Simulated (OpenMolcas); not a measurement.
**SiH (SMILES [SiH]) at 6 levels**

Aim: a comparison of 6 runs (UHF/cc-pVDZ, U-r2SCAN/cc-pVDZ, UB3LYP/cc-pVDZ, USVWN5/cc-pVDZ, ROMP2/cc-pVDZ, ROCCSD(T)/cc-pVDZ) of SiH. 

The calculation is run with OpenMolcas 26.06.

3 further runs of the same task are left out: 2 that didn't finish, 1 set aside as unsound or not needed.

### Step 1. The molecule

SiH: 2 atoms, total charge 0, spin state doublet. SMILES: `[SiH]`. The Si1–H2 distance was set to 1.896 Å, away from the relaxed value.

Bond lengths: Si1–H2 1.896 Å.

### Step 2. The energy at UHF/cc-pVDZ (run 1)

job.inp reads:

```
* HSi Hartree-Fock
>>> EXPORT MOLCAS_PRINT=2

&gateway
  baslib=$CurrDir
  coord
  2
  bohr
  Si     0.00000000     0.00000000    -0.71647076
  H      0.00000000     0.00000000     2.86588305
  basis=cc-pVDZ
  group=NoSym

&seward

&scf
  uhf
  spin=2
  thresholds=1e-10 1e-07 1e-07 1e-05
  prorbitals=1 1
```

The basis set cc-pVDZ is read from a file made from the Basis Set Exchange's data (not shown).

Command:

```console
$ export MOLCAS_MEM=1860
$ pymolcas job.inp > job.log
```

Standard output:

```text
--- Start Module: gateway ---
[...]
--- Stop Module: gateway /rc=_RC_ALL_IS_WELL_ ---
--- Start Module: seward ---
[...]
      Basis functions           23
--- Stop Module: seward /rc=_RC_ALL_IS_WELL_ ---
--- Start Module: scf ---
[...]
       Convergence after  13 Iterations
[...]
::    Total SCF energy                               -289.4047051073
[...]
      Total spin, S                                     0.5081709064
[...]
      Total electronic charge=   15.000000
      Total            charge=   -0.000000
[...]
      Dipole Moment (debye):
      Origin of the operator (angstrom)=    0.0000    0.0000   -0.3132
                   X= -1.0810E-16               Y=  5.4584E-17               Z= -8.9574E-01           Total=  8.9574E-01
      Quadrupole Moment (debye*angstrom):
[...]
--- Stop Module: scf /rc=_RC_ALL_IS_WELL_ ---
[...]
```

Wall time 1.8 s (1 thread of Arm Neoverse V1, shared host); peak memory 0.37 GiB.

### Step 3. The energy at U-r2SCAN/cc-pVDZ (run 2)

job.inp reads:

```
&GATEWAY
 BasLib
 $CurrDir
 Coord
 2
 bohr
 Si     0.00000000     0.00000000    -0.71647076
 H      0.00000000     0.00000000     2.86588305
 Basis
 cc-pVDZ
 Group
 NoSym

&SEWARD
 GridInput
 Grid=UltraFine
 End of Grid

&SCF
 UHF
 Spin
 2
 KSDFT
 2
 1.0 MGGA_X_R2SCAN
 1.0 MGGA_C_R2SCAN
 Thresholds
 1e-10 1e-07 1e-07 1e-05
 PrOrbitals
 1 1
```

The basis set cc-pVDZ is read from a file made from the Basis Set Exchange's data (not shown).

Command:

```console
$ export MOLCAS_MEM=1860
$ pymolcas job.inp > job.log
```

Standard output:

```text
--- Start Module: gateway ---
[...]
--- Stop Module: gateway /rc=_RC_ALL_IS_WELL_ ---
--- Start Module: seward ---
[...]
      Basis functions           23
--- Stop Module: seward /rc=_RC_ALL_IS_WELL_ ---
--- Start Module: scf ---
[...]
       Convergence after  35 Iterations
[...]
::    Total KS-DFT energy                            -289.9298403292
[...]
      Total spin, S                                     0.5044524487
[...]
      Total electronic charge=   15.000000
      Total            charge=   -0.000000
[...]
      Dipole Moment (debye):
      Origin of the operator (angstrom)=    0.0000    0.0000   -0.3132
                   X=  4.8024E-11               Y= -1.2728E-11               Z= -6.8803E-01           Total=  6.8803E-01
      Quadrupole Moment (debye*angstrom):
[...]
--- Stop Module: scf /rc=_RC_ALL_IS_WELL_ ---
[...]
```

Run time: 13 s. Hardware: 1 thread of Arm Neoverse V1, shared host; peak memory 0.37 GiB.

Runs 3 to 5 aren't shown in full; the table further down has their settings and results.

### Step 4. A single-point energy at ROCCSD(T)/cc-pVDZ (run 6)

job.input reads:

```
&gateway
  baslib=$CurrDir
  coord
  2
  bohr
  Si     0.00000000     0.00000000    -0.71647076
  H      0.00000000     0.00000000     2.86588305
  basis=cc-pVDZ
  group=NoSym

&seward

&scf
  uhf
  spin=2
  thresholds=1e-10 1e-07 1e-07 1e-05
  prorbitals=1 1

&rasscf
  fileorb=$Project.UnaOrb
  spin=2
  nactel=1 0 0
  inactive=7
  ras2=1
  outorbitals=Canonical
  orblisting=Nothing

&motra
  jobiph
  frozen=5

&ccsdt
  cct
  triples=3
  iterations=80
  accuracy=1e-08
  extrapolation=5 4
```

The basis set cc-pVDZ is read from a file made from the Basis Set Exchange's data (not shown).

Command:

```console
$ export MOLCAS_MEM=1860
$ pymolcas job.input > job.log
```

Standard output:

```text
--- Start Module: gateway ---
[...]
--- Stop Module: gateway /rc=_RC_ALL_IS_WELL_ ---
[...]
      Basis functions           23
[...]
       Convergence after  13 Iterations
[...]
::    Total SCF energy                               -289.4047051073
[...]
      Total spin, S                                     0.5081709064
[...]
      Number of active orbitals                  1
[...]
      Spin quantum number                      0.5
[...]
      Active orbitals                            1
[...]
      Number of CSFs                             1
[...]
      Number of root(s) required                 1
[...]
      Convergence after  7 iterations
[...]
      printout of CI-coefficients larger than  0.05 for root  1
      energy=    -289.400508
      conf/sym  1     Coeff  Weight
             1  u   1.00000 1.00000
      Natural orbitals and occupation numbers for root  1
      sym 1:   1.000000
      ************************************************************************************************************************
      *                                                    Final results                                                     *
[...]
::    RASSCF root number  1 Total energy:   -289.40050802
[...]
      Total electronic charge=   15.000000
      Total            charge=   -0.000000
[...]
      Dipole Moment (debye):
      Origin of the operator (angstrom)=    0.0000    0.0000   -0.3132
                   X= -2.7780E-16               Y=  4.1403E-16               Z= -8.9068E-01           Total=  8.9068E-01
      Quadrupole Moment (debye*angstrom):
[...]
--- Start Module: motra ---
[...]
--- Start Module: ccsdt ---
[...]
      Convergence after                    16  Iterations
      Total energy (diff) :    -289.49724093      -0.00000000
[...]
 METHOD                       : CCSD+T(CCSD)+<T3(1)WT1>+<T3(1)UT2> = CCSD(T)
[...]
       CCSD     =      -289.4972409309871
[...]
```

It took 2.7 s on 1 thread of Arm Neoverse V1, shared host; peak memory 0.37 GiB.

### Step 5. Overview of the runs

| run | level | integration grid | frozen core orbitals | energy (Eh) | dipole moment (D) | HOMO energy (eV) | LUMO energy (eV) | wall time |
| --- | --- | --- | --- | --- | --- | --- | --- | --- |
| 1 | UHF/cc-pVDZ | – | – | -289.404705 | 0.90 | -8.30 | -0.08 | 1.8 s |
| 2 | U-r2SCAN/cc-pVDZ | UltraFine | – | -289.929840 | 0.69 | -4.95 | -4.14 | 13 s |
| 3 | UB3LYP/cc-pVDZ | UltraFine | – | -289.986429 | 0.82 | -5.32 | -3.50 | 4.8 s |
| 4 | USVWN5/cc-pVDZ | UltraFine | – | -288.786913 | 0.62 | -4.48 | -4.48 | 3.9 s |
| 5 | ROMP2/cc-pVDZ | – | 5 | -289.473731 | – | – | – | 2.6 s |
| 6 | ROCCSD(T)/cc-pVDZ | – | 5 | -289.499495 | – | – | – | 2.7 s |

### Step 6. Summary of results

| quantity | value |
| --- | --- |
| run 6: total energy | -289.49950 Eh |
| run 6: (T) correction | -2.25 mEh |

Over runs 1, 2, 3, 4 the dipole moment (its size) runs from 0.62 D (USVWN5/cc-pVDZ) to 0.90 D (UHF/cc-pVDZ). Totals of different functionals can't be ranked against each other. All runs together took 29 s, the longest 13 s.
